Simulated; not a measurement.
# quartet AlHClO: levels of theory compared

Aim: a comparison of 3 runs (UHF/STO-3G, U-wB97M-V/STO-3G, UCAM-B3LYP/STO-3G) of quartet AlHClO. 

The results are computed with an electronic-structure code.

60 further runs of the same task are left out: 7 that didn't finish, 53 set aside as unsound or not needed.

## Step 1: Starting point

AlHClO: 4 atoms, total charge 0, spin state quartet. SMILES of the parent species: `[O][AlH][Cl]`. Geometry: relaxed at PBE0-D4/def2-TZVP. That shape belongs to the parent species and isn't relaxed for this state.

Bond lengths: O1–Al2 1.729 Å, Al2–Cl3 2.081 Å, Al2–H4 1.566 Å. Angles: O1–Al2–Cl3 116.2°, O1–Al2–H4 118.8°, Cl3–Al2–H4 125.0°.

## Step 2: A single-point energy at UHF/STO-3G (run 1)

The input, input.yaml:

```yaml
crystal:
  periodic: [false, false, false]
  atoms:
    - {symbol: O, position_ang: [0.290600, -1.035900, 1.350600]}
    - {symbol: Al, position_ang: [0.118400, 0.049000, 0.015600]}
    - {symbol: Cl, position_ang: [-1.573200, -0.210600, -1.168800]}
    - {symbol: H, position_ang: [1.219700, 1.137300, -0.217800]}
basis:
  gaussian: {orbitals: STO-3G}
magnetization: {spin_polarized: true, initial_magnetization: 3}
hamiltonian: {xc: hf}
accuracy: high
```

Started as:

```sh
dft run input.yaml --threads 1 --pin off --max-ram 2610MiB --events-out events.jsonl --progress --plain --runs-dir runs
```

Standard output:

```text
Warning: RAYON_NUM_THREADS=1 ignored (pool sized by the plan → 1); use --threads N
Functional definition: HF
  name "HF"
  exchange = exact_x
  correlation = 0
432 factors; integrals over basis functions are off by at most 2.4e-8 eV
mean field evaluation 1: about -20892.3514 eV, gradient 1.2e1 eV
mean field evaluation 2: about -20892.4253 eV, gradient 1.2e1 eV
mean field evaluation 4: about -20894.2162 eV, gradient 1.3e0 eV
mean field evaluation 8: about -20894.2968 eV, gradient 4.4e-2 eV
mean field evaluation 16: about -20894.2938 eV, gradient 3.5e-3 eV
mean field evaluation 32: about -20894.5827 eV, gradient 2.7e0 eV
mean field evaluation 64: about -20894.4704 eV, gradient 9.7e-1 eV
mean field evaluation 96: about -20894.8223 eV, gradient 9.8e-1 eV
mean field evaluation 128: about -20893.6777 eV, gradient 3.1e-1 eV
mean field evaluation 160: about -20893.1364 eV, gradient 1.0e0 eV
mean field evaluation 192: about -20894.2938 eV, gradient 7.1e-6 eV
mean field -20895.01009709 eV, -767.8774579216 hartree, gradient 2.9e-8 eV, S^2 3.783025; 3 other end points of the search recorded, 0 dependent functions left out
reference -20895.01009709 eV, -767.8774579216 hartree; 21, 18 occupied and 3, 6 virtual orbitals, 432 factors
Total energy: -20895.01009709 eV, -767.8774579216 hartree
```

Run time: 0.54 s. Hardware: 1 thread of Arm Neoverse V1, shared host.

## Step 3: The energy at U-wB97M-V/STO-3G (run 2)

The input, run.yaml:

```yaml
crystal:
  periodic: [false, false, false]
  atoms:
    - symbol: O
      position_ang: [0.290600, -1.035900, 1.350600]
    - symbol: Al
      position_ang: [0.118400, 0.049000, 0.015600]
    - symbol: Cl
      position_ang: [-1.573200, -0.210600, -1.168800]
    - symbol: H
      position_ang: [1.219700, 1.137300, -0.217800]
basis:
  gaussian: {orbitals: STO-3G}
accuracy: high
magnetization: {spin_polarized: true, initial_magnetization: 3}
hamiltonian: {xc: {name: wB97M-V}}
```

Started as:

```sh
dft run run.yaml --threads 1 --pin off --max-ram 2610MiB --events-out events.jsonl --progress --plain --runs-dir runs
```

Standard output, cut to the lines that bear on the results:

```text
Warning: RAYON_NUM_THREADS=1 ignored (pool sized by the plan → 1); use --threads N
Functional definition: wB97M-V
  name "wB97M-V"
[...]
  gx(w, u) = 1 - cx + cx01*u + cx10*w
  gss(w, u) = css00 + css04*u^4 + css10*w + css20*w^2 + css43*w^4*u^3
  gos(w, u) = cos00 + cos10*w + (cos20 + cos21*u)*w^2 + (cos60 + cos61*u)*w^6
[...]
      + integral(e_c_pw_mod_opposite_spin*gos(b97_w_opposite, b97_u_opposite)) + vv10(b, c)
432 factors; integrals over basis functions are off by at most 2.4e-8 eV
154 factors; integrals over basis functions are off by at most 9.3e-10 eV
[...]
mean field -20934.00674647 eV, -769.3105583532 hartree, gradient 5.0e-8 eV, S^2 3.752465; 12 other end points of the search recorded, 0 dependent functions left out
reference -20934.00674849 eV, -769.3105584278 hartree; 21, 18 occupied and 3, 6 virtual orbitals, 432 factors
Total energy: -20934.00674849 eV, -769.3105584278 hartree
```

It took 80 s on 1 thread of Arm Neoverse V1, shared host; peak memory 0.54 GiB.

## Step 4: The energy at UCAM-B3LYP/STO-3G (run 3)

The input, input.yaml:

```yaml
crystal:
  periodic: [false, false, false]
  atoms:
    - symbol: O
      position_ang: [0.290600, -1.035900, 1.350600]
    - symbol: Al
      position_ang: [0.118400, 0.049000, 0.015600]
    - symbol: Cl
      position_ang: [-1.573200, -0.210600, -1.168800]
    - symbol: H
      position_ang: [1.219700, 1.137300, -0.217800]
basis:
  gaussian: {orbitals: STO-3G}
magnetization: {spin_polarized: true, initial_magnetization: 3}
hamiltonian: {xc: {name: CAM-B3LYP}}
accuracy: high
```

Started as:

```sh
dft run input.yaml --threads 1 --pin off --max-ram 2610MiB --events-out events.jsonl --progress --plain --runs-dir runs
```

Standard output, cut to the lines that bear on the results:

```text
Warning: RAYON_NUM_THREADS=1 ignored (pool sized by the plan → 1); use --threads N
Functional definition: CAM-B3LYP
  name "CAM-B3LYP"
[...]
432 factors; integrals over basis functions are off by at most 2.4e-8 eV
165 factors; integrals over basis functions are off by at most 1.1e-9 eV
[...]
mean field -20930.51246632 eV, -769.1821459264 hartree, gradient 2.4e-8 eV, S^2 3.752857; 6 other end points of the search recorded, 0 dependent functions left out
reference -20930.51247877 eV, -769.1821463837 hartree; 21, 18 occupied and 3, 6 virtual orbitals, 432 factors
Total energy: -20930.51247877 eV, -769.1821463837 hartree
```

It took 5.4 s on 1 thread of Arm Neoverse V1, shared host; peak memory 0.14 GiB.

## Step 5: The series

```
run              level  energy (Eh)   ⟨S²⟩  wall time
  1         UHF/STO-3G  -767.877458  3.783     0.54 s
  2   U-wB97M-V/STO-3G  -769.310558  3.752       80 s
  3  UCAM-B3LYP/STO-3G  -769.182146  3.753      5.4 s
```

## Step 6: What came out

| quantity | value |
| --- | --- |
| run 3: total energy | -769.18215 Eh |
| run 3: ⟨S²⟩ | 3.753 |

**Reading.** Totals of different functionals can't be ranked against each other. In runs 1, 2, 3 the basis is minimal, so the values are rough. All runs together took 86 s, the longest 80 s.
